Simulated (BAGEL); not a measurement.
# C3H3F3 (3,3,3-trifluoropropene): HF/def2-SVP (density fitting with cc-pvqz-jkfit)

What is the vertical ionisation energy of C3H3F3 (3,3,3-trifluoropropene) at HF/def2-SVP (density fitting with cc-pvqz-jkfit)? 

The calculation is run with BAGEL 1.2.2.

## Step 1: The system as given

C3H3F3: 9 atoms, total charge 0, spin state singlet. SMILES: `C=CC(F)(F)F`. The shape is that of a PBE0-D4/def2-TZVP optimisation.

Bond lengths: C1–C2 1.320 Å, C2–C3 1.492 Å, C3–F4 1.342 Å, C3–F5 1.342 Å, C3–F6 1.335 Å, C1–H7 1.083 Å, C1–H8 1.083 Å, C2–H9 1.084 Å. Some angles: C1–C2–C3 123.3°, C2–C3–F4 111.0°, C2–C3–F5 111.0°, C2–C3–F6 113.1°, F4–C3–F5 106.7°, F4–C3–F6 107.4°, F5–C3–F6 107.4°, C1–C2–H9 122.6°, C3–C2–H9 114.1°, C2–C1–H7 121.5°.

## Step 2: The energy at HF/def2-SVP (density fitting with cc-pvqz-jkfit)

Contents of input.json:

```json
{ "bagel": [

{
  "title": "molecule",
  "basis": "svp",
  "df_basis": "cc-pvqz-jkfit",
  "angstrom": true,
  "geometry": [
    { "atom": "C", "xyz": [       0.185110,      -1.279250,       0.558490 ] },
    { "atom": "C", "xyz": [      -0.498610,      -0.194110,       0.244670 ] },
    { "atom": "C", "xyz": [       0.092490,       0.961700,      -0.490280 ] },
    { "atom": "F", "xyz": [      -0.564360,       1.187930,      -1.638800 ] },
    { "atom": "F", "xyz": [       0.002970,       2.088280,       0.233990 ] },
    { "atom": "F", "xyz": [       1.380490,       0.784820,      -0.795380 ] },
    { "atom": "H", "xyz": [       1.229760,      -1.386130,       0.292520 ] },
    { "atom": "H", "xyz": [      -0.283400,      -2.095970,       1.093340 ] },
    { "atom": "H", "xyz": [      -1.544440,      -0.067270,       0.501440 ] }
  ]
},

{
  "title": "hf"
},

{
  "title": "print",
  "file": "orbitals.molden",
  "orbitals": true
}

]}
```

Command:

```
$ BAGEL_NUM_THREADS=1 BAGEL input.json > input.out
```

Log:

```text
* using 1 threads per process

  ===============================================================
  ===============================================================

  *** Geometry ***

  { "atom" : "C", "xyz" : [      0.349807,     -2.417432,      1.055393 ] },
  { "atom" : "C", "xyz" : [     -0.942236,     -0.366815,      0.462359 ] },
  { "atom" : "C", "xyz" : [      0.174781,      1.817350,     -0.926495 ] },
  { "atom" : "F", "xyz" : [     -1.066486,      2.244862,     -3.096883 ] },
  { "atom" : "F", "xyz" : [      0.005612,      3.946277,      0.442177 ] },
  { "atom" : "F", "xyz" : [      2.608748,      1.483095,     -1.503050 ] },
  { "atom" : "H", "xyz" : [      2.323910,     -2.619406,      0.552783 ] },
  { "atom" : "H", "xyz" : [     -0.535548,     -3.960809,      2.066113 ] },
  { "atom" : "H", "xyz" : [     -2.918569,     -0.127122,      0.947584 ] },

  Number of auxiliary basis functions:      789

  Since a DF basis is specified, we compute 2- and 3-index integrals:
    o Being stored without compression. Storage requirement is 0.062 GB

  Number of basis functions:       99
  Number of electrons      :       48

    * METHOD: MOLECULE                             0.73

  *** RHF ***

  === Nuclear Repulsion ===
   252.9053320970

      * DIIS with orbital gradients will be used.

  === RHF iteration (svp) ===
      0       -413.06393078          0.01917789           0.17
      1       -413.25228788          0.01166874           0.16
      2       -413.32957090          0.00141626           0.16
      3       -413.33137607          0.00045773           0.16
      4       -413.33152891          0.00007602           0.16
      5       -413.33153712          0.00003528           0.16
      6       -413.33153826          0.00001210           0.16
      7       -413.33153849          0.00000287           0.16
      8       -413.33153850          0.00000122           0.16
      9       -413.33153850          0.00000054           0.16
     10       -413.33153850          0.00000017           0.16
     11       -413.33153850          0.00000007           0.16
     12       -413.33153850          0.00000002           0.16
     13       -413.33153850          0.00000001           0.16
    * SCF iteration converged.

    * Permanent dipole moment:
           (    0.238150,     0.928552,    -0.518432) a.u.

    * METHOD: HF                                   2.56

    * METHOD: PRINT                                0.02

  ===============================================================
```

It took 3.6 s on 1 thread of Arm Neoverse V1, shared host; peak memory 0.2 GiB.

## Step 3: The doublet cation at the same level

Contents of input.json:

```json
{ "bagel" : [

{
  "title" : "molecule",
  "basis" : "svp",
  "df_basis" : "cc-pvqz-jkfit",
  "angstrom" : "true",
  "geometry" : [
    { "atom" : "C", "xyz" : [    0.185110,   -1.279250,    0.558490 ] },
    { "atom" : "C", "xyz" : [   -0.498610,   -0.194110,    0.244670 ] },
    { "atom" : "C", "xyz" : [    0.092490,    0.961700,   -0.490280 ] },
    { "atom" : "F", "xyz" : [   -0.564360,    1.187930,   -1.638800 ] },
    { "atom" : "F", "xyz" : [    0.002970,    2.088280,    0.233990 ] },
    { "atom" : "F", "xyz" : [    1.380490,    0.784820,   -0.795380 ] },
    { "atom" : "H", "xyz" : [    1.229760,   -1.386130,    0.292520 ] },
    { "atom" : "H", "xyz" : [   -0.283400,   -2.095970,    1.093340 ] },
    { "atom" : "H", "xyz" : [   -1.544440,   -0.067270,    0.501440 ] }
  ]
},
{ "title" : "uhf", "charge" : 1, "nopen" : 1 },
{ "title" : "print", "file" : "orbitals.molden", "orbitals" : "true" }

]}
```

Command:

```
$ BAGEL_NUM_THREADS=1 BAGEL input.json > input.out
```

Log:

```text
* using 1 threads per process

  ===============================================================
  ===============================================================

  *** Geometry ***

  { "atom" : "C", "xyz" : [      0.349807,     -2.417432,      1.055393 ] },
  { "atom" : "C", "xyz" : [     -0.942236,     -0.366815,      0.462359 ] },
  { "atom" : "C", "xyz" : [      0.174781,      1.817350,     -0.926495 ] },
  { "atom" : "F", "xyz" : [     -1.066486,      2.244862,     -3.096883 ] },
  { "atom" : "F", "xyz" : [      0.005612,      3.946277,      0.442177 ] },
  { "atom" : "F", "xyz" : [      2.608748,      1.483095,     -1.503050 ] },
  { "atom" : "H", "xyz" : [      2.323910,     -2.619406,      0.552783 ] },
  { "atom" : "H", "xyz" : [     -0.535548,     -3.960809,      2.066113 ] },
  { "atom" : "H", "xyz" : [     -2.918569,     -0.127122,      0.947584 ] },

  Number of auxiliary basis functions:      789

  Since a DF basis is specified, we compute 2- and 3-index integrals:
    o Being stored without compression. Storage requirement is 0.062 GB

  Number of basis functions:       99
  Number of electrons      :       48

    * METHOD: MOLECULE                             0.73

  *** Open-shell HF ***

  === Nuclear Repulsion ===
   252.9053320970

      * DIIS with orbital gradients will be used.

  === UHF iteration (svp) ===
      0       -412.67539372          0.03979363           0.33
      1       -412.86389618          0.02549007           0.33
      2       -412.92371925          0.01569449           0.32
      3       -412.96064073          0.00085667           0.32
      4       -412.96098123          0.00019959           0.33
      5       -412.96100641          0.00009352           0.33
      6       -412.96101801          0.00004161           0.33
      7       -412.96102029          0.00002624           0.33
      8       -412.96102136          0.00001479           0.33
      9       -412.96102178          0.00000388           0.33
     10       -412.96102180          0.00000163           0.33
     11       -412.96102180          0.00000043           0.33
     12       -412.96102181          0.00000016           0.33
     13       -412.96102181          0.00000007           0.33
     14       -412.96102181          0.00000004           0.33
     15       -412.96102181          0.00000002           0.32
     16       -412.96102181          0.00000001           0.32
     17       -412.96102181          0.00000001           0.33
    * SCF iteration converged.

    * S^2 (UHF) is 0.7543

    * Permanent dipole moment:
           (    0.693084,     3.162590,    -1.730074) a.u.

    * METHOD: UHF                                  6.18

    * METHOD: PRINT                                0.02

  ===============================================================
```

Run time: 7.2 s. Hardware: 1 thread of Arm Neoverse V1, shared host; peak memory 0.2 GiB.

## Step 4: Summary of results

At HF/def2-SVP (density fitting with cc-pvqz-jkfit):

```
                                          quantity          value
                      singlet C3H3F3: total energy  -413.33154 Eh
                     singlet C3H3F3: dipole moment         2.77 D
                       singlet C3H3F3: HOMO energy      -11.46 eV
                       singlet C3H3F3: LUMO energy        3.45 eV
                     singlet C3H3F3: HOMO–LUMO gap       14.91 eV
                      doublet cation: total energy  -412.96102 Eh
                              doublet cation: ⟨S²⟩          0.754
vertical ionisation energy (to the doublet cation)      10.082 eV
```

In words: Removing an electron at fixed nuclei costs 10.08 eV (973 kJ/mol). The negative HOMO energy of the first species, 11.46 eV, lies 1.38 eV above that difference.
